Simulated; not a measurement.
## A barrier at the coupled-cluster level

Start structure (CH$_{4}$FNOS, closed shell), relaxed at PBE0-D4/def2-TZVP:

```
atom    x (Å)    y (Å)    z (Å)
  H1  -0.9389   0.7684   0.9925
  N2  -0.0639   0.9459   0.5163
  C3   0.4179  -0.0176  -0.2781
  S4   1.9564   0.3925  -1.0689
  O5  -0.1338  -1.0929  -0.4593
  H6  -1.4805  -1.1429   0.3841
  F7  -2.1930  -0.8849   0.9722
  H8   0.4141   1.8188   0.6426
  H9   2.0218  -0.7872  -1.7015
```

The step: CH₃NOS ([NH2][C]([O])[SH]) + HF → CH₃NOS ([NH][C]([OH])[SH]) + HF; bonds formed: H1–F7, O5–H6; bonds broken: H1–N2, H6–F7. Computed with an electronic-structure code (basis: def2-TZVPP and def2-QZVPP); correlated methods freeze the cores. Extrapolation: Hartree–Fock as exp(−7.88 √X), correlation as X^−2.97. Energies below are by CCSD(T) at an estimated basis limit (MP2 extrapolated from triple and quadruple zeta, plus CCSD(T) − MP2 in triple zeta).

Question: What are the electronic barrier and the energy of the step, from the start structure to the end structure? (To be estimated.)

Answer: Computed: Barrier 70.2 kJ/mol; step energy 51.3 kJ/mol (uphill); reverse barrier, their difference, 18.9 kJ/mol. Barrier and step energy count from the start structure, the reverse barrier from the end structure.

The saddle point: One imaginary mode of 846i cm⁻¹.
```tsv
pair	start (Å)	saddle (Å)	end (Å)
H1–F7	2.08	1.19	0.99
O5–H6	1.59	1.05	0.99
H1–N2	1.01	1.23	1.53
H6–F7	0.96	1.40	1.74
```

Zero-point energy (harmonic, PBE0-D4): ZPE is 154.8 kJ/mol at the start and 145.1 kJ/mol at the saddle, so the barrier goes from 70.2 to 60.5 kJ/mol.

T1 diagnostic: at most 0.015.

Labels in which every atom is bracketed show which atoms are joined, not bond orders.

For scale, one of the runs: CCSD(T)/def2-TZVPP, 222 basis functions, launched by `dft run in.yaml --threads 4 --pin off --events-out ev --progress --plain --max-ram 9574MiB`. The run took 2.1 min on 4 CPU threads of an Arm Neoverse V1 (shared host), with 3.7 GiB of host memory at its peak.
